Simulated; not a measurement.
## β-phase Ge (model structure) (like a known high-pressure phase): lattice parameter a by level of theory

The structure is that of β-tin (tetragonal, I4₁/amd), and a is that of the conventional cell. Each cell was relaxed to zero pressure, not to the pressures at which the phase forms, where a is shorter. No measured value is used here.

```tsv
level (code)	value (Å)
LDA	5.086
PBE	5.209
PBEsol	5.127
PBE-D3(BJ)	5.141
PBE-D4	5.141
rVV10	5.290
r²SCAN	5.146
```

The program's density-functional and Hartree–Fock values are scalar-relativistic unless marked +SOC, with PAW data made under PBE.

A model structure was made by putting elements into a prototype or built by hand; it is no filed structure, need not be a known phase, and can be a saddle point held by its symmetry.

The program is a code for electronic structure.
